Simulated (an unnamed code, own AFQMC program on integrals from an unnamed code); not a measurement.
**Where AFQMC and coupled cluster stand for CH4ClGeS, doublet**

| atom | x (Å) | y (Å) | z (Å) |
| --- | --- | --- | --- |
| C | 0.3752 | 1.3828 | 0.6974 |
| S | 1.0146 | 0.4644 | -0.7393 |
| Ge | -0.2974 | -1.3328 | -0.6239 |
| Cl | 0.6267 | -2.8059 | -1.9271 |
| H | -0.6234 | 1.7966 | 0.5007 |
| H | 1.0714 | 2.2164 | 0.8628 |
| H | 0.3539 | 0.7610 | 1.6041 |
| H | -0.2225 | -1.9047 | 0.8322 |

Basis def2-SVP. Only valence electrons are correlated. AFQMC by an in-house program on the Cholesky factors that the unnamed code writes for its CCSD(T) run. The CISD trial takes its coefficients from CCSD amplitudes. Released means that phaseless walkers are propagated on without the constraint, phases kept. Error bars are statistical, one sigma. No spin–orbit coupling.

Determinant: UHF, the one that the program's search chose, which needn't be the lowest solution. The geometry is a PBE0/def2-SVP stationary point of this or a neighbouring charge and spin state.

No full CI on the walks' own integrals is used here. The released AFQMC energy serves as the reference, which it does only where one determinant dominates, the energy is flat over the last release times and near the phaseless one (40 meV or 2 meV an electron, half that with transition metals). On small molecules, where full CI could be run and the noise was under 10 meV, such values lay within 10 meV of it in 19 cases of 20, a flattering rate, since the rule was set on those same cases; what remains of the bias isn't in the error bar.

Cautions: no relativity below Rb; no spin-orbit coupling; inner d shell frozen; the ph-AFQMC/CISD walk drifts between its halves (2.2 errors); the released value is read at 0.90 1/Eh (meV from the phaseless value at times in 1/Eh: -12 ± 14 at 0.21, -16 ± 10 at 0.42, 2 ± 11 at 0.63, -8 ± 10 at 0.90).

```
T1 diagnostic                               : 0.0148
weight of the determinant in the CISD state : 0.796
⟨S²⟩ of the determinant                     : 0.760
size of the correlated space                : 25 electrons in 77 orbitals
```

Reference: AFQMC with the constraint released, correlation energy -15.082 ± 0.010 eV.

```
        level  E − E(reference) (kJ/mol)  share of correlation (%)
           HF               1455.2 ± 0.9                      0.00
          MP2                186.3 ± 0.9                     87.20
         CCSD                 48.0 ± 0.9                     96.70
      CCSD(T)                  7.0 ± 0.9                     99.52
ph-AFQMC/CISD                  0.8 ± 1.3                     99.94
```

Released energies are given only where the last usable release times agree within the noise; a slower fall can still hide under it.

Wall times with 8 atoms in the input: CCSD(T)/def2-SVP in the unnamed code, 14 s on one NVIDIA H100 GPU, with one thread of AMD EPYC 7R13 (Zen 3). The times give a sense of scale. The hosts and some GPUs were shared, so the times are rough. The unnamed code was a development build.
